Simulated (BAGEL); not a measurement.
**C4H8 (isobutene): a chain of runs**

Wanted: the energy (HF/cc-pVDZ), then a single-point energy (NEVPT2(2,2)/cc-pVDZ), then a single-point energy (CASPT2(2,2)/cc-pVDZ) of C4H8 (isobutene). 

The results are computed with BAGEL 1.2.2.

1 further run of the same task is left out (set aside as unsound or not needed).

### 1 Starting point

The species is C4H8 (12 atoms), meant as a singlet with charge 0. SMILES: `C=C(C)C`. One bond was lengthened or shortened from a relaxed shape.

Bond lengths: C1–C2 1.329 Å, C2–C3 1.496 Å, C2–C4 1.496 Å, C1–H5 1.085 Å, C1–H6 1.085 Å, C3–H7 1.095 Å, C3–H8 1.091 Å, C3–H9 1.095 Å, C4–H10 1.095 Å, C4–H11 1.254 Å, C4–H12 1.095 Å. Some angles: C1–C2–C3 122.2°, C1–C2–C4 122.2°, C3–C2–C4 115.7°, C2–C1–H5 121.4°, C2–C1–H6 121.4°, C2–C3–H7 110.8°, C2–C3–H8 111.8°, C2–C3–H9 110.8°, C2–C4–H10 110.8°, C2–C4–H11 111.8°.

### 2 The energy at HF/cc-pVDZ (density fitting with svp-jkfit) (run 1)

File calc.json:

```json
{ "bagel" : [

{
  "title" : "molecule",
  "basis" : "cc-pvdz.json",
  "df_basis" : "svp-jkfit",
  "angstrom" : "true",
  "geometry" : [
    { "atom" : "C", "xyz" : [   -0.555404,    1.339812,   -0.105081 ] },
    { "atom" : "C", "xyz" : [   -0.061394,    0.125022,    0.110829 ] },
    { "atom" : "C", "xyz" : [    0.071676,   -0.447438,    1.486199 ] },
    { "atom" : "C", "xyz" : [    0.397816,   -0.757748,   -1.005821 ] },
    { "atom" : "H", "xyz" : [   -0.646764,    1.743472,   -1.107551 ] },
    { "atom" : "H", "xyz" : [   -0.885384,    1.970102,    0.713509 ] },
    { "atom" : "H", "xyz" : [   -0.497954,   -1.378578,    1.576119 ] },
    { "atom" : "H", "xyz" : [   -0.280474,    0.246622,    2.250119 ] },
    { "atom" : "H", "xyz" : [    1.115346,   -0.699378,    1.702739 ] },
    { "atom" : "H", "xyz" : [   -0.159624,   -1.700538,   -1.009951 ] },
    { "atom" : "H", "xyz" : [    0.254300,   -0.208180,   -2.123920 ] },
    { "atom" : "H", "xyz" : [    1.453756,   -1.021528,   -0.883291 ] }
  ]
},
{ "title" : "hf" },
{ "title" : "print", "file" : "orbitals.molden", "orbitals" : "true" }

]}
```

The basis set cc-pVDZ is read from a file made from the Basis Set Exchange's data (not shown).

Started as:

```sh
$ BAGEL_NUM_THREADS=1 BAGEL calc.json > calc.out
```

Log:

```text
* using 1 threads per process

  ===============================================================
  ===============================================================

  *** Geometry ***

  { "atom" : "C", "xyz" : [     -1.049561,      2.531878,     -0.198574 ] },
  { "atom" : "C", "xyz" : [     -0.116018,      0.236257,      0.209436 ] },
  { "atom" : "C", "xyz" : [      0.135448,     -0.845535,      2.808509 ] },
  { "atom" : "C", "xyz" : [      0.751763,     -1.431936,     -1.900726 ] },
  { "atom" : "H", "xyz" : [     -1.222207,      3.294685,     -2.092968 ] },
  { "atom" : "H", "xyz" : [     -1.673133,      3.722953,      1.348337 ] },
  { "atom" : "H", "xyz" : [     -0.940997,     -2.605135,      2.978433 ] },
  { "atom" : "H", "xyz" : [     -0.530019,      0.466048,      4.252109 ] },
  { "atom" : "H", "xyz" : [      2.107698,     -1.321633,      3.217710 ] },
  { "atom" : "H", "xyz" : [     -0.301646,     -3.213551,     -1.908531 ] },
  { "atom" : "H", "xyz" : [      0.480557,     -0.393403,     -4.013627 ] },
  { "atom" : "H", "xyz" : [      2.747201,     -1.930408,     -1.669178 ] },

  Number of auxiliary basis functions:      444

  Since a DF basis is specified, we compute 2- and 3-index integrals:
    o Being stored without compression. Storage requirement is 0.033 GB

  Number of basis functions:       96
  Number of electrons      :       32

    * METHOD: MOLECULE                             0.37

  *** RHF ***

  === Nuclear Repulsion ===
   119.5916494139

      * DIIS with orbital gradients will be used.

  === RHF iteration (cc-pvdz.json) ===
      0       -155.93950950          0.01379565           0.07
      1       -156.09017929          0.00515848           0.07
      2       -156.10867699          0.00150066           0.07
      3       -156.11041341          0.00030856           0.07
      4       -156.11048496          0.00009814           0.07
      5       -156.11049544          0.00002793           0.07
      6       -156.11049674          0.00001508           0.07
      7       -156.11049703          0.00000408           0.07
      8       -156.11049706          0.00000088           0.07
      9       -156.11049706          0.00000025           0.07
     10       -156.11049706          0.00000007           0.07
     11       -156.11049706          0.00000003           0.07
     12       -156.11049706          0.00000001           0.07
    * SCF iteration converged.

    * Permanent dipole moment:
           (   -0.079687,     0.208567,    -0.101049) a.u.

    * METHOD: HF                                   1.16

    * METHOD: PRINT                                0.03

  ===============================================================
```

Wall time 1.7 s (1 thread of Arm Neoverse N1, shared host); peak memory 0.15 GiB.

### 3 The energy at NEVPT2(2,2)/cc-pVDZ (density fitting with svp-jkfit) (run 2)

File calc.json:

```json
{ "bagel": [

{
  "title": "molecule",
  "basis": "cc-pvdz.json",
  "df_basis": "svp-jkfit",
  "angstrom": "true",
  "geometry": [
    { "atom": "C", "xyz": [   -0.555404,    1.339812,   -0.105081 ] },
    { "atom": "C", "xyz": [   -0.061394,    0.125022,    0.110829 ] },
    { "atom": "C", "xyz": [    0.071676,   -0.447438,    1.486199 ] },
    { "atom": "C", "xyz": [    0.397816,   -0.757748,   -1.005821 ] },
    { "atom": "H", "xyz": [   -0.646764,    1.743472,   -1.107551 ] },
    { "atom": "H", "xyz": [   -0.885384,    1.970102,    0.713509 ] },
    { "atom": "H", "xyz": [   -0.497954,   -1.378578,    1.576119 ] },
    { "atom": "H", "xyz": [   -0.280474,    0.246622,    2.250119 ] },
    { "atom": "H", "xyz": [    1.115346,   -0.699378,    1.702739 ] },
    { "atom": "H", "xyz": [   -0.159624,   -1.700538,   -1.009951 ] },
    { "atom": "H", "xyz": [    0.254300,   -0.208180,   -2.123920 ] },
    { "atom": "H", "xyz": [    1.453756,   -1.021528,   -0.883291 ] }
  ]
},
{ "title": "hf" },
{ "title": "nevpt2", "nstate": 1, "nact": 2, "nclosed": 15, "active": [15, 19], "maxiter": 200, "natocc": "true", "ncore": 4 },
{ "title": "print", "file": "orbitals.molden", "orbitals": "true" }

]}
```

The basis set cc-pVDZ is read from a file made from the Basis Set Exchange's data (not shown).

Started as:

```sh
$ BAGEL_NUM_THREADS=1 BAGEL calc.json > calc.out
```

Log:

```text
* using 1 threads per process

  ===============================================================
  ===============================================================

  *** Geometry ***

  { "atom" : "C", "xyz" : [     -1.049561,      2.531878,     -0.198574 ] },
  { "atom" : "C", "xyz" : [     -0.116018,      0.236257,      0.209436 ] },
  { "atom" : "C", "xyz" : [      0.135448,     -0.845535,      2.808509 ] },
[... 8 lines of this table left out ...]
  { "atom" : "H", "xyz" : [      2.747201,     -1.930408,     -1.669178 ] },

  Number of auxiliary basis functions:      444

  Since a DF basis is specified, we compute 2- and 3-index integrals:
    o Being stored without compression. Storage requirement is 0.033 GB

  Number of basis functions:       96
  Number of electrons      :       32

    * METHOD: MOLECULE                             0.37

  *** RHF ***

  === Nuclear Repulsion ===
   119.5916494139

      * DIIS with orbital gradients will be used.

  === RHF iteration (cc-pvdz.json) ===
      0       -155.93950950          0.01379565           0.07
      1       -156.09017929          0.00515848           0.07
      2       -156.10867699          0.00150066           0.07
[... 9 lines of this table left out ...]
     12       -156.11049706          0.00000001           0.07
    * SCF iteration converged.

    * Permanent dipole moment:
           (   -0.079687,     0.208567,    -0.101049) a.u.

    * METHOD: HF                                   1.16

    * freezing 4 orbitals
  ---------------------------
      CASSCF calculation
  ---------------------------

    ==== Active orbitals : =====
         Orbital 15
         Orbital 19
    ============================

    * nstate   :      1
    * nclosed  :     15
    * nact     :      2
    * nvirt    :     79
  === CASSCF iteration (cc-pvdz.json) ===

    * Using the second-order algorithm

      0  0      -156.11077047     7.25e-05      0.03

      1  0      -156.11457214     5.60e-04      0.37
[... 17 lines of this table left out ...]
     10  0      -156.13059322     4.93e-09      0.34

    * Second-order optimization converged. *

     guess   0:   closed 1.                   open ..

  === FCI iteration ===

      0  0      -156.11015153     8.36e-02      0.00
      1  0      -156.13059285     2.76e-04      0.00
      2  0 *    -156.13059322     4.81e-16      0.00

     * ci vector, state   0, <S^2> = 0.0000
       2.     0.9926087186
       .2    -0.1213586904

  === DF-NEVPT2 calculation ===

    * 3-index integral transformation done
    * assembly done

      NEVPT2 correlation energy:   -0.5431224171      0.40

          (+0)     -0.4886512134
          (+0)'    -0.0155753567
          (+1)     -0.0047916261
          (+1)'    -0.0000000000
          (+2)     -0.0002253478
          (-1)     -0.0252650487
          (-1)'     0.0000000000
          (-2)     -0.0086138245

      NEVPT2 total energy:       -156.6737156333

    * METHOD: NEVPT2                               5.06

    * METHOD: PRINT                                0.03

  ===============================================================
```

Run time: 6.9 s. Hardware: 1 thread of Arm Neoverse N1, shared host; peak memory 0.15 GiB.

### 4 A single-point energy at CASPT2(2,2)/cc-pVDZ (density fitting with svp-jkfit) (run 3)

File input.json:

```json
{ "bagel" : [

{
  "title" : "molecule",
  "basis" : "cc-pvdz.json",
  "df_basis" : "svp-jkfit",
  "angstrom" : true,
  "geometry" : [
    { "atom" : "C", "xyz" : [      -0.555404,       1.339812,      -0.105081 ] },
    { "atom" : "C", "xyz" : [      -0.061394,       0.125022,       0.110829 ] },
    { "atom" : "C", "xyz" : [       0.071676,      -0.447438,       1.486199 ] },
    { "atom" : "C", "xyz" : [       0.397816,      -0.757748,      -1.005821 ] },
    { "atom" : "H", "xyz" : [      -0.646764,       1.743472,      -1.107551 ] },
    { "atom" : "H", "xyz" : [      -0.885384,       1.970102,       0.713509 ] },
    { "atom" : "H", "xyz" : [      -0.497954,      -1.378578,       1.576119 ] },
    { "atom" : "H", "xyz" : [      -0.280474,       0.246622,       2.250119 ] },
    { "atom" : "H", "xyz" : [       1.115346,      -0.699378,       1.702739 ] },
    { "atom" : "H", "xyz" : [      -0.159624,      -1.700538,      -1.009951 ] },
    { "atom" : "H", "xyz" : [       0.254300,      -0.208180,      -2.123920 ] },
    { "atom" : "H", "xyz" : [       1.453756,      -1.021528,      -0.883291 ] }
  ]
},

{
  "title" : "hf"
},

{
  "title" : "casscf",
  "nstate" : 1,
  "nact" : 2,
  "nclosed" : 15,
  "nspin" : 0,
  "active" : [15, 19],
  "maxiter" : 200,
  "natocc" : true
},

{
  "title" : "print",
  "file" : "orbitals.molden",
  "orbitals" : true
},

{
  "title" : "smith",
  "method" : "caspt2",
  "ms" : true,
  "xms" : true,
  "sssr" : true,
  "shift" : 0.2,
  "shift_imag" : true,
  "ncore" : 4
}

]}
```

The basis set cc-pVDZ is read from a file made from the Basis Set Exchange's data (not shown).

Started as:

```sh
$ BAGEL_NUM_THREADS=1 BAGEL input.json > input.out
```

Log:

```text
* using 1 threads per process

  ===============================================================
  ===============================================================

  *** Geometry ***

  { "atom" : "C", "xyz" : [     -1.049561,      2.531878,     -0.198574 ] },
  { "atom" : "C", "xyz" : [     -0.116018,      0.236257,      0.209436 ] },
  { "atom" : "C", "xyz" : [      0.135448,     -0.845535,      2.808509 ] },
[... 8 lines of this table left out ...]
  { "atom" : "H", "xyz" : [      2.747201,     -1.930408,     -1.669178 ] },

  Number of auxiliary basis functions:      444

  Since a DF basis is specified, we compute 2- and 3-index integrals:
    o Being stored without compression. Storage requirement is 0.033 GB

  Number of basis functions:       96
  Number of electrons      :       32

    * METHOD: MOLECULE                             0.37

  *** RHF ***

  === Nuclear Repulsion ===
   119.5916494139

      * DIIS with orbital gradients will be used.

[... 6 lines left out ...]
    * SCF iteration converged.
[... 1 line left out ...]
    * Permanent dipole moment:
[... 27 lines left out ...]
    * Second-order optimization converged. *
[... 9 lines left out ...]
     * ci vector, state   0, <S^2> = 0.0000
[... 16 lines left out ...]
    * Zeroth order energy : state  0       -1.0588687384
[... 3 lines left out ...]
      -------------------------------------------  CASPT2 iteration  ---------------------------------------------------
       #      aibj      arbs      arbi      airj      risj      airs      arst      rist         Etot      error   time
      ------------------------------------------------------------------------------------------------------------------

       0  -0.48687  -0.01036  -0.02603  -0.00530  -0.00032  -0.01366   0.00000  -0.00000   -0.5425431  0.0013085   0.21
       1  -0.48709  -0.01042  -0.02613  -0.00542  -0.00034  -0.01404  -0.00000  -0.00000   -0.5434476  0.0002274   0.18
       2  -0.48711  -0.01042  -0.02613  -0.00543  -0.00034  -0.01405  -0.00000  -0.00000   -0.5434808  0.0000446   0.19
       3  -0.48711  -0.01042  -0.02613  -0.00542  -0.00035  -0.01405  -0.00000  -0.00000   -0.5434817  0.0000094   0.19
       4  -0.48711  -0.01042  -0.02613  -0.00542  -0.00035  -0.01405  -0.00000  -0.00000   -0.5434818  0.0000019   0.20
       5  -0.48711  -0.01042  -0.02613  -0.00542  -0.00035  -0.01405  -0.00000  -0.00000   -0.5434818  0.0000003   0.20

      ------------------------------------------------------------------------------------------------------------------

    * CASPT2 energy : state  0     -156.6771695272
        w/o shift correction       -156.6740749966
        reference weight              0.8388499016

    * METHOD: SMITH                                1.59

  ===============================================================
```

Run time: 8.1 s. Hardware: 1 thread of Arm Neoverse N1, shared host; peak memory 0.26 GiB.

### 5 Outcome

| quantity | value |
| --- | --- |
| run 1, HF/cc-pVDZ: total energy | -156.11050 Eh |
| run 1, HF/cc-pVDZ: dipole moment | 0.62 D |
| run 1, HF/cc-pVDZ: HOMO energy | -9.41 eV |
| run 1, HF/cc-pVDZ: LUMO energy | 4.79 eV |
| run 1, HF/cc-pVDZ: HOMO–LUMO gap | 14.19 eV |
| run 2, NEVPT2(2,2)/cc-pVDZ: total energy | -156.67372 Eh |
| run 3, CASPT2(2,2)/cc-pVDZ: total energy | -156.67717 Eh |
